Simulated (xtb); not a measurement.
xtb input:

```bash
xtb mol.xyz --gfn 2 --sp --chrg -1 --uhf 0
```
mol.xyz:
```
3

N     -0.00019178     0.02806202    -0.31964963
O      1.09765687    -0.02347822     0.13820486
O     -1.09748907    -0.00107604     0.14148857
```

What final total energy does it print?

-11.11647 Eh (GFN2-xTB).

This state (charge -1, singlet) is run at the relaxed geometry of the species with charge 0 and multiplicity 2.
